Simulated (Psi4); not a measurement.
**PH2 (SMILES [PH2]): UTPSS/cc-pVTZ**

Aim: the vertical doublet–quartet gap of PH2 at UTPSS/cc-pVTZ, from 2 runs. 

The calculation is run with Psi4 1.11.

1 further run of the same task is left out (set aside as unsound or not needed).

## 1. The structure to begin with

The species is PH2 (3 atoms), meant as a doublet with charge 0. As SMILES, `[PH2]`. Geometry: relaxed at PBE0-D4/def2-TZVP.

Bond lengths: P1–H2 1.424 Å, P1–H3 1.424 Å. Angles: H2–P1–H3 91.5°.

## 2. Energy and gradient at UTPSS/cc-pVTZ

Input file run.py:

```python
import psi4

psi4.set_memory(1600000000)
psi4.set_num_threads(1)
psi4.set_output_file('psi4.out', False)

mol = psi4.geometry("""
0 2
P      0.525730    -0.309370     0.258210
H      0.114640     1.051490     0.176750
H     -0.640370    -0.742120    -0.434970
symmetry c1
""")

psi4.set_options({
    'basis': 'cc-pVTZ',
    'reference': 'uks',
    'puream': True,
    'e_convergence': 1e-09,
    'd_convergence': 1e-08,
    'scf_type': 'pk',
    'dft_radial_points': 99,
    'dft_spherical_points': 590,
    'maxiter': 100,
})

e = psi4.gradient("TPSS")
print('gradient / Eh bohr^-1')
print(e.np.round(6))
```

Run with:

```bash
$ python run.py
```

psi4.out:

```text
[...]
  Running in c1 symmetry.
[...]
  Nuclear repulsion =   11.408385682516982
[...]
  Multiplicity = 2
[...]
  Nalpha       = 9
  Nbeta        = 8
[...]
    Number of basis functions: 62
[...]
   @UKS iter   1:  -342.50241026252229   -2.47264e-01   4.85820e-03 ADIIS/DIIS
[...]
   @UKS iter  10:  -342.54498642833471   -1.76215e-12   3.91597e-09 DIIS
[...]
   @S^2 Observed:                7.570038346E-01
[...]
    Orbital Energies [Eh]
    ---------------------
    Alpha Occupied:
       1A    -76.630851     2A     -6.384684     3A     -4.567748
       4A     -4.562038     5A     -4.558411     6A     -0.590139
       7A     -0.356347     8A     -0.282412     9A     -0.225866
    Alpha Virtual:
      10A     -0.000665    11A      0.019059    12A      0.161516
      13A      0.177897    14A      0.222444    15A      0.224751
      16A      0.229197    17A      0.251954    18A      0.262741
      19A      0.336123    20A      0.395816    21A      0.484312
      22A      0.558439    23A      0.749886    24A      0.788343
      25A      0.817012    26A      0.865174    27A      1.023820
[...]
  @UKS Final Energy:  -342.54498642833471
   => Energetics <=
    Nuclear Repulsion Energy =             11.4083856825169825
    One-Electron Energy =                -495.5701020838574777
    Two-Electron Energy =                 165.5715710066457973
    DFT Exchange-Correlation Energy =     -23.9548410336400579
    Empirical Dispersion Energy =           0.0000000000000000
    VV10 Nonlocal Energy =                  0.0000000000000000
    Total Energy =                       -342.5449864283347097
[...]
 Multipole Moments:
 ------------------------------------------------------------------------------------
     Multipole            Electronic (a.u.)      Nuclear  (a.u.)        Total (a.u.)
 ------------------------------------------------------------------------------------
 L = 1.  Multiply by 2.5417464519 to convert [e a0] to [Debye]
 Dipole X            :          1.3748113           -1.5940472           -0.2192358
 Dipole Y            :         -0.7302753            0.8467280            0.1164526
 Dipole Z            :         -0.0000000            0.0000000           -0.0000000
 Magnitude           :                                                    0.2482450
[...]
  -Total Gradient:
     Atom            X                  Y                   Z
    ------   -----------------  -----------------  -----------------
       1       -0.001797590659     0.000953650625     0.000000000000
       2        0.000261155708    -0.001675632265    -0.000000000000
       3        0.001536008348     0.000722208356    -0.000000000000
[...]
```

The script printed:

```text
gradient / Eh bohr^-1
[[-0.001798  0.000954  0.      ]
 [ 0.000261 -0.001676 -0.      ]
 [ 0.001536  0.000722 -0.      ]]
```

Wall time 26 s (1 thread of Intel Xeon at 2.70GHz, shared host); peak memory 1.2 GiB.

## 3. The quartet: the energy at UTPSS/cc-pVTZ

Input file job.inp:

```
memory 1600 MB

molecule molecule1 {
  0 4
  P      0.99348572    -0.58462457     0.48794618
  H      0.21663820     1.98702812     0.33400909
  H     -1.21012392    -1.40240355    -0.82197417
  units bohr
  symmetry c1
  no_reorient
  no_com
}

set basis cc-pVTZ
set reference uks
set puream true
set e_convergence 1e-09
set d_convergence 1e-08
set scf_type pk
set dft_radial_points 99
set dft_spherical_points 590
set maxiter 100

E, wfn = energy('tpss', return_wfn=True)
oeprop(wfn, 'MULLIKEN_CHARGES', 'DIPOLE', 'LOWDIN_CHARGES')
print_variables()
```

Run with:

```bash
$ psi4 -n 1 job.inp job.out
```

job.out:

```text
[...]
  Running in c1 symmetry.
[...]
  Nuclear repulsion =   11.408385686419805
[...]
  Multiplicity = 4
[...]
  Nalpha       = 10
  Nbeta        = 7
[...]
    Number of basis functions: 62
[...]
   @UKS iter   1:  -342.29065511016313   -3.55093e-02   4.26882e-03 DIIS/ADIIS
[...]
   @UKS iter  10:  -342.32445900490904   -9.09495e-13   8.83176e-09 DIIS
[...]
   @S^2 Observed:                3.755191770E+00
[...]
    Orbital Energies [Eh]
    ---------------------
    Alpha Occupied:
       1A    -76.688267     2A     -6.435973     3A     -4.619501
       4A     -4.618565     5A     -4.608334     6A     -0.628357
       7A     -0.382335     8A     -0.352861     9A     -0.259843
      10A     -0.059771
    Alpha Virtual:
      11A     -0.007432    12A      0.141484    13A      0.165520
      14A      0.187313    15A      0.189801    16A      0.196451
      17A      0.216712    18A      0.231502    19A      0.302927
      20A      0.373852    21A      0.450229    22A      0.517732
      23A      0.718731    24A      0.772006    25A      0.791823
[...]
  @UKS Final Energy:  -342.32445900490904
   => Energetics <=
    Nuclear Repulsion Energy =             11.4083856864198054
    One-Electron Energy =                -494.6747212360355661
    Two-Electron Energy =                 164.9134204548502680
    DFT Exchange-Correlation Energy =     -23.9715439101435912
    Empirical Dispersion Energy =           0.0000000000000000
    VV10 Nonlocal Energy =                  0.0000000000000000
    Total Energy =                       -342.3244590049090448
[...]
 Multipole Moments:
 ------------------------------------------------------------------------------------
     Multipole            Electronic (a.u.)      Nuclear  (a.u.)        Total (a.u.)
 ------------------------------------------------------------------------------------
 L = 1.  Multiply by 2.5417464519 to convert [e a0] to [Debye]
 Dipole X            :        -13.8961789           13.9088001            0.0126212
 Dipole Y            :          8.1773076           -8.1847440           -0.0074364
 Dipole Z            :         -6.8250297            6.8312276            0.0061979
 Magnitude           :                                                    0.0159062
[...]
  Mulliken Charges: (a.u.)
   Center  Symbol    Alpha    Beta     Spin     Total
       1     P     8.72496  6.23627  2.48869  0.03877
       2     H     0.63753  0.38186  0.25566 -0.01939
       3     H     0.63751  0.38187  0.25565 -0.01938
   Total alpha = 10.00000, Total beta =  7.00000, Total charge = -0.00000
  Lowdin Charges: (a.u.)
   Center  Symbol    Alpha    Beta     Spin     Total
       1     P     8.56303  6.05327  2.50975  0.38370
       2     H     0.71849  0.47336  0.24513 -0.19185
       3     H     0.71848  0.47336  0.24512 -0.19185
[...]
```

Run time: 23 s. Hardware: 1 thread of Intel Xeon at 2.70GHz, shared host; peak memory 1.2 GiB.

## 4. Results

Level: UTPSS/cc-pVTZ.

| quantity | value |
| --- | --- |
| doublet: total energy | -342.54499 Eh |
| doublet: dipole moment | 0.63 D |
| doublet: HOMO energy (highest over α and β) | -6.15 eV |
| doublet: LUMO energy (lowest over α and β) | -3.98 eV |
| doublet: ⟨S²⟩ | 0.757 |
| doublet: largest force on an atom | 0.105 eV/Å |
| quartet: total energy | -342.32446 Eh |
| quartet: dipole moment | 0.04 D |
| quartet: HOMO energy (highest over α and β) | -1.63 eV |
| quartet: ⟨S²⟩ | 3.755 |
| vertical energy of the quartet above the doublet | 6.001 eV |

In words: At this shape the quartet lies 6.00 eV (138 kcal/mol) above the doublet.
